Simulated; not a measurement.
AlCl, closed-shell singlet (the spin of the measured ground state), most abundant isotopes (26.9815 and 34.9689 u). Constants from fifth-degree fits in 1/R to seven points on the lowest solution found; no spin–orbit coupling, no relativity up to Kr; ω_e x_e and α_e move by some per cent with the fit.

Cores are frozen in the correlated methods. CBS: X⁻³ extrapolation of the correlation energy, Hartree–Fock from the larger set.

Run with an electronic-structure code (Gaussian orbitals). Each number belongs to the level named beside it.

At CCSD(T)/CBS(aug-cc-pV(T+d)Z, aug-cc-pV(Q+d)Z): B₀ = 0.24105 cm⁻¹, fundamental 478 cm⁻¹.

### Question
Taking the state as ¹Σ, work out the ideal-gas entropy and heat capacity at 298.15 K and 1 bar (rigid rotor, harmonic oscillator at the fundamental, no nuclear spin).

### Answer

Translation: S = R(1.5 ln M + 2.5 ln T − 1.1517) with M = 61.950 u gives 160.32 J/(mol K). Rotation: q = kT/(σhcB₀) = 859.7 with σ = 1 and hc/k = 1.43878 cm K, S = R(ln q + 1) = 64.49. Vibration: u = hcν/kT = 2.307, S = R(u/(eᵘ − 1) − ln(1 − e⁻ᵘ)) = 2.99. Sum S° = 227.8 J/(mol K). C_p = 7R/2 + R u² eᵘ/(eᵘ − 1)² = 34.53 J/(mol K).

The program is a code for electronic structure.
